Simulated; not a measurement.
Pulling on the O3–H5 bond in CH2O2 (SMILES O=CO) (multiplicity 1 held, fragments rigid). Energies count from the point at 0.972 Å.
Geometry at that point (charge 0, multiplicity 1):
```json
[
 {"atom": "O", "x (Å)": "-0.6135", "y (Å)": "0.9760", "z (Å)": "0.1578"},
 {"atom": "C", "x (Å)": "-0.3736", "y (Å)": "-0.1900", "z (Å)": "0.0351"},
 {"atom": "O", "x (Å)": "0.8480", "y (Å)": "-0.7119", "z (Å)": "-0.1686"},
 {"atom": "H", "x (Å)": "-1.1167", "y (Å)": "-0.9967", "z (Å)": "0.0714"},
 {"atom": "H", "x (Å)": "1.4829", "y (Å)": "0.0235", "z (Å)": "-0.1960"}
]
```

R- and RO- levels are restricted; in cc, def2 and unpolarised 6-31G sets they are followed outwards from rest. Active spaces are followed from a long bond inwards. Levels need not reach the same state.

Frozen-core correlation.

Run with an electronic-structure code (Gaussian basis) for Hartree–Fock, density functionals and correlated methods.

R-PBE/cc-pVTZ gives 5.998 eV for the energy at R = 3.110 Å.

Problem. Predict the shift from PBE, with its sign, for: R-r2SCAN/cc-pVTZ, R-B3LYP/cc-pVTZ, R-wB97X-V/cc-pVTZ, R-MP2/cc-pVTZ, R-CCSD(T)/cc-pVTZ, SC-NEVPT2 on CASSCF(4,3)/cc-pVTZ, FIC-MRCISD+Q on CASSCF(4,3)/cc-pVTZ.

Solution. R-r2SCAN/cc-pVTZ 0.502; R-B3LYP/cc-pVTZ 0.771; R-wB97X-V/cc-pVTZ 1.876; R-MP2/cc-pVTZ -0.017; R-CCSD(T)/cc-pVTZ -1.557; SC-NEVPT2 on CASSCF(4,3)/cc-pVTZ -0.681; FIC-MRCISD+Q on CASSCF(4,3)/cc-pVTZ -0.829 eV. 3 of 7 lie above PBE; the widest gap is to R-wB97X-V/cc-pVTZ. With the bond pulled this far, coupled cluster on a closed-shell reference breaks down, so the R-CCSD(T) value, which falls below both multireference levels, is a failure of the method and not the bond's true energy.

Doubts at one or more of the structures used: a restricted determinant that unrestricted orbitals would lower (R-PBE/cc-pVTZ, R-r2SCAN/cc-pVTZ, R-B3LYP/cc-pVTZ, R-wB97X-V/cc-pVTZ, R-MP2/cc-pVTZ, R-CCSD(T)/cc-pVTZ); other coupled-cluster roots lie near (R-CCSD(T)/cc-pVTZ); T1 above 0.05 (R-CCSD(T)/cc-pVTZ); active orbitals that take no part (SC-NEVPT2 on CASSCF(4,3)/cc-pVTZ, FIC-MRCISD+Q on CASSCF(4,3)/cc-pVTZ).

The program is a quantum-chemistry and plane-wave code.
